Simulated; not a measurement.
in.yaml

```yaml
crystal:
  periodic: [false, false, false]
  atoms:
    - {symbol: P, position_ang: [0.000007, -0.304246, 2.733079]}
    - {symbol: Al, position_ang: [-0.000015, -0.348696, 0.492088]}
    - {symbol: P, position_ang: [0.000008, -0.387284, -1.698244]}
    - {symbol: H, position_ang: [0.000000, 1.040227, -1.526924]}
basis:
  gaussian: {orbitals: STO-3G}
total_charge: 1
magnetization: {spin_polarized: false, initial_magnetization: 3}
correlation: {method: fic_nevpt4_sd, electrons: all, active_space: {window: {electrons: 3, orbitals: 4}}}
scf: {lower_state_search: off}
```

```sh
$ dft run in.yaml --threads 1 --pin off --events-out ev --progress --plain --max-ram 2393MiB
```

Output:

```
these checks for a lower state are left out or cut short: stability, starts, cluster_reference, orbital_swaps, neighbouring_geometries, increment
295 factors; integrals over basis functions are off by at most 5.5e-5 eV
mean field evaluation 1: about -24849.8774 eV, gradient 1.4e1 eV
mean field evaluation 2: about -24849.8895 eV, gradient 1.4e1 eV
mean field evaluation 4: about -24850.8494 eV, gradient 1.5e0 eV
mean field evaluation 8: about -24850.8610 eV, gradient 4.6e-4 eV
mean field -24850.86099310 eV, -913.2522969779 hartree, gradient 2.9e-6 eV, S^2 3.750000; 0 other end points of the search recorded, 0 dependent functions left out
reference -24850.86099310 eV, -913.2522969779 hartree; 23, 20 occupied and 5, 8 virtual orbitals, 295 factors
state -24850.86099310 eV, -913.2522969779 hartree
state -24850.86099310 eV, -913.2522969779 hartree; corrected -24853.37585210 eV, -913.3447163416 hartree
WARN: 1 active orbitals are nearly empty or full. The corrections depend on them more than the energy does, and are more stable in an active space without them
Total energy: -24853.37585210 eV, -913.3447163416 hartree
Checks for a lower state left out: stability, starts, cluster_reference, orbital_swaps, neighbouring_geometries, increment
```

Ran on 1 thread of Arm Neoverse V1, shared host: 0.45 s wall, 0.08 GiB peak host memory.
